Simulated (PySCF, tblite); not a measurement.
# cyclopropene (C₃H₄): isotopologues and vibrational averages

Aim: rotational constants, zero-point energies and shieldings of isotopologues of cyclopropene (C₃H₄) (`C1=CC1`).

Computed with tblite 0.8.0 (tight binding) and PySCF 2.14.0 (DFT, with response routines of our own); each step states its level. Atoms count from 0 throughout.

## (1) The molecule as given

7 atoms, charge 0, multiplicity 1; geometry from: force field or distance geometry start.

Bonds of the start (Å): C0–C1 1.37, C0–C2 1.48, C0–H3 1.04, C1–C2 1.49, C1–H4 1.07, C2–H5 1.11, C2–H6 1.14.

## (2) GFN2-xTB relaxation, lowest of a short conformer search

The job: settings as JSON, then the geometry in Å.

```
{"job": {"xc": "GFN2-xTB", "basis": "xTB", "kind": "relax"}, "charge": 0, "multiplicity": 1}
C      0.855000    -0.392100    -0.061900
C      0.246300     0.836100    -0.021900
C     -0.625000    -0.366700     0.022400
H      1.689000    -1.013700    -0.159600
H      0.325100     1.896300     0.089900
H     -1.209000    -0.579300     0.945100
H     -1.268000    -0.360900    -0.922400
```

On the command line:

```bash
$ OMP_NUM_THREADS=1 python ens_run.py task.json out
```

This one command runs the whole study; its stages follow in the order run.

The program printed:

```text
step      E/eV     max force
  0    -226.76200    4.354
  1    -226.92068    4.714
  2    -227.06975    1.260
  3    -227.10238    0.567
  4    -227.13483    0.345
  5    -227.14013    0.338
  6    -227.14675    0.198
  7    -227.14895    0.160
  8    -227.15194    0.161
  9    -227.15351    0.129
 10    -227.15441    0.059
 11    -227.15468    0.047
 12    -227.15480    0.031
 13    -227.15486    0.023
 14    -227.15490    0.018
 15    -227.15491    0.012
 16    -227.15492    0.012
 17    -227.15493    0.014
 18    -227.15494    0.014
 19    -227.15495    0.008
 20    -227.15495    0.003
```

The energy fell by 0.393 eV, and the atoms moved 0.08 Å (root mean square).

## (3) Tight optimisation and Hessian

The job: settings as JSON, then the geometry in Å.

```
{"job": {"xc": "PBE0", "basis": "pcSseg-1", "grid": 2, "temperatures": [250, 350], "kind": "geom"}, "charge": 0, "multiplicity": 1}
C      0.814111    -0.345171    -0.077316
C      0.293780     0.837862     0.028033
C     -0.683624    -0.299681    -0.004191
H      1.656387    -0.985939    -0.159881
H      0.390271     1.892806     0.095438
H     -1.186596    -0.602017     0.908604
H     -1.270994    -0.478242    -0.898997
```

The program printed:

```text
step   0  E = -3169.0334854 eV  max force = 1.18205
step   1  E = -3169.0538669 eV  max force = 0.11640
step   2  E = -3169.0540730 eV  max force = 0.00547
step   3  E = -3169.0540743 eV  max force = 0.00096
step   4  E = -3169.0540743 eV  max force = 0.00096
step   5  E = -3169.0540744 eV  max force = 0.00005
harmonic wavenumbers (cm-1): 623.6 823.4 886.2 932.7 1022.8 1046.8 1081.9 1111.7 1189.6 1515.5 1754.5 3050.2 3117.6 3266.9 3315.8
```

Wall time 2.5 min (1 thread of Arm Neoverse N1, shared host); peak memory 0.41 GiB.

## (4) Displacements along the modes, parent

The job: settings as JSON, then the geometry in Å.

```
{"job": {"xc": "PBE0", "basis": "pcSseg-1", "grid": 2, "temperatures": [250, 350], "kind": "vib", "mass_numbers": [12, 12, 12, 1, 1, 1, 1]}, "charge": 0, "multiplicity": 1}
C      0.807648    -0.344078    -0.076715
C      0.290281     0.832426     0.027755
C     -0.689663    -0.302335    -0.004089
H      1.677411    -0.979734    -0.160666
H      0.409140     1.904287     0.095439
H     -1.198246    -0.607765     0.916972
H     -1.283237    -0.483183    -0.907006
```

The program printed:

```text
mode    cm-1    km/mol   phi_rrr   E(+)/cm-1  E(-)/cm-1
  1    623.64    95.60      -0.1     117.68     117.68
  2    823.44    23.05      -0.1     148.36     148.36
  3    886.20     0.00       0.4     161.37     161.41
  4    932.69     6.80      29.5     170.32     168.18
  5   1022.79     0.00       0.1     185.13     185.16
  6   1046.81    26.55      -0.0     189.40     189.34
  7   1081.90    36.85      -0.2     196.21     196.18
  8   1111.67     1.58      -0.1     201.16     201.20
  9   1189.64     0.78     230.7     222.69     206.10
 10   1515.49     1.43     -90.1     269.85     276.37
 11   1754.53    12.90     450.8     332.62     300.18
 12   3050.22    56.73    1348.3     600.20     503.28
 13   3117.56    42.30     -11.2     563.85     564.67
 14   3266.86     3.31       7.7     591.05     590.48
 15   3315.79     1.09    1348.4     647.94     551.00
```

Wall time 2.4 min (1 thread of Arm Neoverse N1, shared host); peak memory 0.41 GiB.

## (5) Displacements along the modes, 2H at atom 5

The job: settings as JSON, then the geometry in Å.

```
{"job": {"xc": "PBE0", "basis": "pcSseg-1", "grid": 2, "temperatures": [250, 350], "kind": "vib", "mass_numbers": [12, 12, 12, 1, 1, 2, 1]}, "charge": 0, "multiplicity": 1}
C      0.807648    -0.344078    -0.076715
C      0.290281     0.832426     0.027755
C     -0.689663    -0.302335    -0.004089
H      1.677411    -0.979734    -0.160666
H      0.409140     1.904287     0.095439
H     -1.198246    -0.607765     0.916972
H     -1.283237    -0.483183    -0.907006
```

The program printed:

```text
mode    cm-1    km/mol   phi_rrr   E(+)/cm-1  E(-)/cm-1
  1    617.62    92.71       0.4     116.47     116.42
  2    743.41    24.81      -0.0     134.21     134.20
  3    870.17     2.27       0.1     156.76     156.77
  4    888.34     0.02       0.3     161.25     161.32
  5    903.85     6.25      64.3     165.40     160.75
  6    951.36     4.83      29.8     172.96     170.82
  7   1046.74    28.71       0.0     189.29     189.35
  8   1059.73    18.82       0.0     192.86     192.83
  9   1182.21     0.72    -215.4     205.30     220.78
 10   1381.30     1.22      35.8     250.74     248.10
 11   1749.76    11.09     465.6     332.33     298.82
 12   2264.65    30.03   -1246.6     366.00     455.51
 13   3086.09    49.19    1993.6     632.85     489.76
 14   3266.86     3.30       7.7     591.05     590.48
 15   3315.78     1.03    1348.6     647.95     550.99
```

Wall time 2.4 min (1 thread of Arm Neoverse N1, shared host); peak memory 0.41 GiB.

## (6) Displacements along the modes, 13C at atom 2

The job: settings as JSON, then the geometry in Å.

```
{"job": {"xc": "PBE0", "basis": "pcSseg-1", "grid": 2, "temperatures": [250, 350], "kind": "vib", "mass_numbers": [12, 12, 13, 1, 1, 1, 1]}, "charge": 0, "multiplicity": 1}
C      0.807648    -0.344078    -0.076715
C      0.290281     0.832426     0.027755
C     -0.689663    -0.302335    -0.004089
H      1.677411    -0.979734    -0.160666
H      0.409140     1.904287     0.095439
H     -1.198246    -0.607765     0.916972
H     -1.283237    -0.483183    -0.907006
```

The program printed:

```text
mode    cm-1    km/mol   phi_rrr   E(+)/cm-1  E(-)/cm-1
  1    623.60    95.63       0.1     117.68     117.68
  2    818.49    21.31       0.1     147.47     147.48
  3    886.20     0.00      -0.4     161.41     161.37
  4    928.83     6.53      29.8     169.54     167.39
  5   1022.79     0.00       0.1     185.13     185.16
  6   1046.24    32.54       0.0     189.24     189.19
  7   1070.15    32.24      -0.2     194.07     194.03
  8   1103.49     1.57      -0.1     199.71     199.74
  9   1167.60     1.11    -216.7     202.64     218.22
 10   1511.75     1.50     -88.5     269.23     275.63
 11   1753.14    12.84    -454.9     299.79     332.53
 12   3045.25    56.33    1344.3     599.14     502.52
 13   3104.67    41.75     -12.5     561.46     562.38
 14   3266.86     3.31       7.7     591.05     590.48
 15   3315.72     1.05    1348.7     647.94     550.98
```

Run time: 2.3 min. Hardware: 1 thread of Arm Neoverse N1, shared host; peak memory 0.41 GiB.

## (7) Displacements along the modes, 13C at atom 2, 2H at atom 3

The job: settings as JSON, then the geometry in Å.

```
{"job": {"xc": "PBE0", "basis": "pcSseg-1", "grid": 2, "temperatures": [250, 350], "kind": "vib", "mass_numbers": [12, 12, 13, 2, 1, 1, 1]}, "charge": 0, "multiplicity": 1}
C      0.807648    -0.344078    -0.076715
C      0.290281     0.832426     0.027755
C     -0.689663    -0.302335    -0.004089
H      1.677411    -0.979734    -0.160666
H      0.409140     1.904287     0.095439
H     -1.198246    -0.607765     0.916972
H     -1.283237    -0.483183    -0.907006
```

The program printed:

```text
mode    cm-1    km/mol   phi_rrr   E(+)/cm-1  E(-)/cm-1
  1    524.67    61.71      -0.2      97.68      97.69
  2    698.20    14.16      42.0     128.24     125.23
  3    824.68    12.71      -0.3     151.29     151.26
  4    841.96     9.87     -81.1     148.97     154.82
  5   1010.20    16.58     -47.1     181.44     184.82
  6   1021.48     0.08       0.0     184.87     184.91
  7   1069.11    41.76      -4.5     193.78     194.14
  8   1103.07     1.20      -0.1     199.63     199.67
  9   1158.90     1.34     233.1     217.25     200.50
 10   1509.07     1.18      82.4     274.92     268.96
 11   1691.30    11.69     379.5     318.52     291.20
 12   2475.41     3.17   -1080.3     409.30     486.93
 13   3045.30    56.53    1344.2     599.15     502.53
 14   3104.66    41.56      12.5     562.38     561.46
 15   3292.70     2.09    1945.7     667.87     528.22
```

Wall time 2.3 min (1 thread of Arm Neoverse N1, shared host); peak memory 0.41 GiB.

## (8) Displacements along the modes, 2H at atom 3

The job: settings as JSON, then the geometry in Å.

```
{"job": {"xc": "PBE0", "basis": "pcSseg-1", "grid": 2, "temperatures": [250, 350], "kind": "vib", "mass_numbers": [12, 12, 12, 2, 1, 1, 1]}, "charge": 0, "multiplicity": 1}
C      0.807648    -0.344078    -0.076715
C      0.290281     0.832426     0.027755
C     -0.689663    -0.302335    -0.004089
H      1.677411    -0.979734    -0.160666
H      0.409140     1.904287     0.095439
H     -1.198246    -0.607765     0.916972
H     -1.283237    -0.483183    -0.907006
```

The program printed:

```text
mode    cm-1    km/mol   phi_rrr   E(+)/cm-1  E(-)/cm-1
  1    524.75    61.68       0.2      97.70      97.69
  2    701.03    14.54     -39.5     125.85     128.69
  3    824.68    12.71       0.3     151.26     151.29
  4    845.87    11.01      75.6     155.31     149.86
  5   1012.14    15.37     -57.9     181.51     185.66
  6   1021.48     0.08       0.1     184.87     184.91
  7   1081.06    42.19      -2.5     195.97     196.19
  8   1111.23     1.21      -0.1     201.09     201.12
  9   1181.78     0.93     245.0     221.80     204.19
 10   1512.69     1.10     -83.0     269.60     275.60
 11   1692.67    11.75     374.7     318.59     291.61
 12   2475.56     3.16   -1079.6     409.34     486.93
 13   3050.29    56.96    1348.2     600.20     503.29
 14   3117.55    42.10      11.2     564.67     563.85
 15   3292.74     2.11    1945.4     667.87     528.24
```

Wall time 2.3 min (1 thread of Arm Neoverse N1, shared host); peak memory 0.41 GiB.

## (9) Displacements along the modes, 13C at atom 0

The job: settings as JSON, then the geometry in Å.

```
{"job": {"xc": "PBE0", "basis": "pcSseg-1", "grid": 2, "temperatures": [250, 350], "kind": "vib", "mass_numbers": [13, 12, 12, 1, 1, 1, 1]}, "charge": 0, "multiplicity": 1}
C      0.807648    -0.344078    -0.076715
C      0.290281     0.832426     0.027755
C     -0.689663    -0.302335    -0.004089
H      1.677411    -0.979734    -0.160666
H      0.409140     1.904287     0.095439
H     -1.198246    -0.607765     0.916972
H     -1.283237    -0.483183    -0.907006
```

The program printed:

```text
mode    cm-1    km/mol   phi_rrr   E(+)/cm-1  E(-)/cm-1
  1    622.28    95.29       0.1     117.43     117.44
  2    815.81    21.41      -5.5     146.79     147.17
  3    880.74     0.02       0.4     160.41     160.45
  4    932.59     6.81     -29.4     168.16     170.29
  5   1021.09     0.00       0.1     184.84     184.87
  6   1037.74    27.30      18.3     188.50     187.12
  7   1081.42    37.63       1.4     196.19     196.04
  8   1110.60     1.49       0.1     201.01     200.98
  9   1181.27     0.81     227.9     221.08     204.70
 10   1514.21     1.24     -86.5     269.75     276.01
 11   1725.98    12.74    -433.2     295.64     326.82
 12   3050.22    56.72    1348.4     600.20     503.27
 13   3117.56    42.29     -11.2     563.85     564.67
 14   3261.15     3.20     568.9     610.38     569.51
 15   3308.23     1.02    1392.1     648.35     548.28
```

It took 2.3 min on 1 thread of Arm Neoverse N1, shared host; peak memory 0.41 GiB.

## (10) Displacements along the modes, 13C at atom 0, 13C at atom 1

The job: settings as JSON, then the geometry in Å.

```
{"job": {"xc": "PBE0", "basis": "pcSseg-1", "grid": 2, "temperatures": [250, 350], "kind": "vib", "mass_numbers": [13, 13, 12, 1, 1, 1, 1]}, "charge": 0, "multiplicity": 1}
C      0.807648    -0.344078    -0.076715
C      0.290281     0.832426     0.027755
C     -0.689663    -0.302335    -0.004089
H      1.677411    -0.979734    -0.160666
H      0.409140     1.904287     0.095439
H     -1.198246    -0.607765     0.916972
H     -1.283237    -0.483183    -0.907006
```

The program printed:

```text
mode    cm-1    km/mol   phi_rrr   E(+)/cm-1  E(-)/cm-1
  1    620.98    95.02       0.1     117.20     117.21
  2    808.24    19.89       0.1     145.61     145.61
  3    875.11     0.00       0.4     159.41     159.46
  4    932.47     6.82      29.3     170.26     168.14
  5   1019.55     0.00       0.1     184.58     184.60
  6   1030.00    28.28      -0.1     186.51     186.45
  7   1081.01    38.17       0.2     196.04     196.07
  8   1109.45     1.39       0.1     200.81     200.78
  9   1171.66     0.74    -223.1     203.13     219.17
 10   1512.47     1.01     -80.8     269.63     275.48
 11   1697.05    12.63    -412.4     291.14     320.82
 12   3050.21    56.70    1348.5     600.20     503.27
 13   3117.56    42.28     -11.2     563.85     564.67
 14   3257.16     3.23       8.9     589.33     588.68
 15   3299.02     0.83    1352.2     645.06     547.85
```

It took 2.3 min on 1 thread of Arm Neoverse N1, shared host; peak memory 0.41 GiB.

## (11) Vibrational averages by isotopologue

The job: settings as JSON, then the geometry in Å.

```
{"job": {"xc": "PBE0", "basis": "pcSseg-1", "grid": 2, "temperatures": [250, 350], "kind": "iso"}, "charge": 0, "multiplicity": 1}
C      0.807648    -0.344078    -0.076715
C      0.290281     0.832426     0.027755
C     -0.689663    -0.302335    -0.004089
H      1.677411    -0.979734    -0.160666
H      0.409140     1.904287     0.095439
H     -1.198246    -0.607765     0.916972
H     -1.283237    -0.483183    -0.907006
```

The program printed:

```text
parent
  Be/MHz 30263.452 22092.507 13961.113
  B0/MHz 30104.001 21905.749 13844.055
  ZPE/cm-1 12369.6
  <sigma>(0 K)/ppm 61.505 61.506 175.428 23.602 23.602 29.619 29.619
2H at atom 5
  Be/MHz 28983.327 19553.926 13150.195
  B0/MHz 28825.786 19392.943 13044.006
  ZPE/cm-1 11663.9
  <sigma>(0 K)/ppm 61.660 61.660 175.818 23.609 23.610 29.765 29.636
13C at atom 2
  Be/MHz 30263.452 21388.899 13676.796
  B0/MHz 30104.148 21211.588 13563.113
  ZPE/cm-1 12332.4
  <sigma>(0 K)/ppm 61.517 61.518 175.429 23.603 23.603 29.620 29.620
13C at atom 2, 2H at atom 3
  Be/MHz 27000.836 20115.46 12489.22
  B0/MHz 26860.323 19962.095 12390.942
  ZPE/cm-1 11685.4
  <sigma>(0 K)/ppm 61.910 61.908 175.669 23.678 23.617 29.629 29.629
2H at atom 3
  Be/MHz 27063.586 20738.255 12740.438
  B0/MHz 26920.228 20578.619 12639.38
  ZPE/cm-1 11722.8
  <sigma>(0 K)/ppm 61.898 61.897 175.667 23.677 23.616 29.628 29.627
13C at atom 0
  Be/MHz 29569.696 21865.058 13722.384
  B0/MHz 29415.006 21681.854 13608.224
  ZPE/cm-1 12330.4
  <sigma>(0 K)/ppm 61.533 61.542 175.439 23.605 23.603 29.620 29.619
13C at atom 0, 13C at atom 1
  Be/MHz 28823.659 21680.129 13488.166
  B0/MHz 28675.106 21499.335 13376.827
  ZPE/cm-1 12291.0
  <sigma>(0 K)/ppm 61.570 61.571 175.451 23.607 23.607 29.620 29.620
```

Hardware: 1 thread of Arm Neoverse N1, shared host; peak memory 0.41 GiB.

Rotational constants (MHz) at equilibrium and in the ground state:

```
                isotopologue                         Be                         B0  zero-point change (cm⁻¹)
                      parent  30263.5, 22092.5, 13961.1  30104.0, 21905.7, 13844.1                       0.0
                2H at atom 5  28983.3, 19553.9, 13150.2  28825.8, 19392.9, 13044.0                    -705.7
               13C at atom 2  30263.5, 21388.9, 13676.8  30104.1, 21211.6, 13563.1                     -37.2
 13C at atom 2, 2H at atom 3  27000.8, 20115.5, 12489.2  26860.3, 19962.1, 12390.9                    -684.3
                2H at atom 3  27063.6, 20738.3, 12740.4  26920.2, 20578.6, 12639.4                    -646.9
               13C at atom 0  29569.7, 21865.1, 13722.4  29415.0, 21681.9, 13608.2                     -39.2
13C at atom 0, 13C at atom 1  28823.7, 21680.1, 13488.2  28675.1, 21499.3, 13376.8                     -78.7
```

Shieldings of the first species (ppm): at equilibrium, the vibrational parts at 0 K, and the averages:

```
atom  equilibrium  anharmonic  harmonic     0 K   250 K   350 K
  C0        67.33       -1.35     -4.47   61.50   61.38   61.18
  C1        67.33       -1.35     -4.47   61.51   61.38   61.18
  C2       180.46       -1.37     -3.66  175.43  175.36  175.27
  H3        24.13       -0.08     -0.45   23.60   23.59   23.58
  H4        24.13       -0.08     -0.45   23.60   23.59   23.58
  H5        30.34       -0.23     -0.49   29.62   29.61   29.61
  H6        30.34       -0.23     -0.49   29.62   29.61   29.61
```

Isotope effects on the shieldings at 0 K (ppb; positive means more shielded):

```
atom  2H at atom 5  13C at atom 2  13C at atom 2, 2H at atom 3  2H at atom 3  13C at atom 0  13C at atom 0, 13C at atom 1
  C0           155             12                          405           394             28                            66
  C1           154             12                          403           391             36                            66
  C2           390              1                          241           240             12                            24
  H3             8              1                           76            75              4                             5
  H4             8              1                           15            15              1                             5
  H5           146              2                           10             9              1                             2
  H6            18              2                           10             9              1                             2
```

## (12) Results

| quantity | value |
| --- | --- |
| point group | C2v |
| B0 of the first species | 30104.0, 21905.7, 13844.1 MHz |
| zero-point energy | 12370 cm⁻¹ |
| zero-point change of σ(C0) | -5.82 ppm |

Zero-point motion changes the shielding of C0, C1 most, by -5.82 ppm. The largest secondary isotope effect is 405 ppb on C0, 1 bond from the change (13C at atom 2, 2H at atom 3).
